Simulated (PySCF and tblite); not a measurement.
Results of a calculation; reference values are marked as such.
C3H8O2, numbered as in [CH3:1][O:2][CH2:3][CH2:4][OH:5].

The ensemble was built from 90 distance-geometry starts (ETKDG and KDG, MMFF94s, GFN2-xTB) and rests on PBE0-D3(BJ)/def2-SVP geometries. Energies: PBE0-D3(BJ)/def2-TZVP, with GFN2-xTB thermal terms (modes under about 100 cm⁻¹ blended into free rotors). Symmetry numbers and mirror images are counted. Conformers within 4 kcal/mol (GFN2-xTB free energy) were kept, 5 at most. GIAO shieldings: PBE0/pcSseg-1. Shifts are against TMS (¹H), TMS (¹³C) at the same level. Codes: tblite and PySCF.

Torsions listed: C1–O2–C3–C4, O2–C3–C4–O5, C3–C4–O5–H5. Of a mirror pair one member is shown.

```csv
conformer,shape,symmetry,E(GFN2) kcal/mol,E(DFT) kcal/mol
1,"172°, -58°, 48°",C1 (pair),0.00,0.00
2,"82°, 52°, -39°",C1 (pair),0.31,1.34
3,"-179°, -179°, -68°",C1 (pair),1.47,2.79
4,"79°, 178°, -66°",C1 (pair),1.09,4.04
5,"-80°, -175°, -67°",C1 (pair),1.68,4.27
```

How much do the weights at 298.15 K and the averaged shift of C4 depend on how the conformers are weighted?


```tsv
weighting	1 (%)	2 (%)	3 (%)	4 (%)	5 (%)	δ (ppm)	rms dipole (D)
DFT energy with thermal terms, symmetry and mirror images (full scheme)	90	9	1	0	0	62.4	2.32
DFT energy with symmetry and mirror images	90	9	1	0	0	62.4	2.32
bare DFT energy	90	9	1	0	0	62.4	2.32
GFN2-xTB energy with symmetry and mirror images	53	31	4	8	3	60.9	2.21
GFN2-xTB free energy	51	28	7	9	4	61.1	2.19
leading conformer alone	100	0	0	0	0	62.9	2.33
equal weights	20	20	20	20	20	61.2	2.00
full scheme, search stopped after three starts	90	9	1	0	0	62.4	2.32
```

The largest departure from the full scheme, 1.5 ppm, comes with: GFN2-xTB energy with symmetry and mirror images.

For its torsions the set is small; conformers may be missing.

Run time: the calculation behind this (13 atoms in its input) took 95 s (wall time) on one thread of Arm Neoverse V1. The host was shared with other jobs, which can slow a run.
